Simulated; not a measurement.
## Cohesive energy of Au (fcc, Fm-3m) (energy to part it into free atoms): levels of theory

Consider the cohesive energy of Au (fcc, Fm-3m) (energy to part it into free atoms). Reaction: Au (fcc) → Au (atom). The value is per atom of the solid.

An isolated Au atom (doublet) in a box of 11 × 11 × 12 Å.

Setting: static, neutral cells (PAW) whose structures rest at the PBE level. The program runs with its PAW set soft_1. Other levels take these structures, unless marked own geometry. The lattices are those relaxed with PBE, so at other levels the solids can be strained, which adds to the spread. A dispersion term (D3(BJ), or D4 for r2SCAN) was computed beside these levels and is taken off wherever the name lacks it. The runs are scalar-relativistic, without spin-orbit coupling.

| Level | value (eV/atom) |
|---|---|
| PBE | 3.05 |
| PBE+D3(BJ) | ? |
| LDA | 4.27 |
| PBEsol | 3.71 |
| RPBE | 2.45 |
| r2SCAN+D4 | ? |
| r2SCAN (own geometry) | 3.42 |

Question: Complete the blanks.

Answer: 
- PBE+D3(BJ), value (eV/atom): 3.68
- r2SCAN+D4, value (eV/atom): 3.64

The levels shown span 1.82 eV/atom, from RPBE (2.45) to LDA (4.27).

Rough cost of one single point on Au (fcc), against PBEsol's on the same shared machine and with each level's own mesh and cutoff: r2SCAN within a factor of 2.
